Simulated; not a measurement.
Job for the program: R-B3LYP/def2-TZVPPD on NH3 (SMILES N) with ghost functions, monomers drawn apart or pushed together. Files ending in .json are basis or fitting sets from the Basis Set Exchange.

Input:
```yaml
crystal:
  periodic: [false, false, false]
  atoms:
    - {symbol: N, position_ang: [-1.03803298, -0.72338600, 3.39442994]}
    - {symbol: H, position_ang: [-1.74771744, -0.07663862, 3.72101960]}
    - {symbol: H, position_ang: [-0.40381689, -0.91126835, 4.16324258]}
    - {symbol: H, position_ang: [-1.49494494, -1.59290870, 3.14193236]}
basis:
  gaussian:
    orbitals: def2-TZVPPD.json
    ghost_atoms:
      - {symbol: In, position_ang: [0.64107878, 0.57157907, 0.73561557]}
      - {symbol: H, position_ang: [1.70574326, -0.78813054, 0.51286828]}
      - {symbol: H, position_ang: [-0.75054096, 0.73073186, -0.29877319]}
      - {symbol: H, position_ang: [1.23789058, 1.98049207, 1.56670695]}
hamiltonian:
  xc: {name: B3LYP}
scf: {lower_state_search: off}
```

Q: Predict the final total energy.

A: -56.5904 hartree.
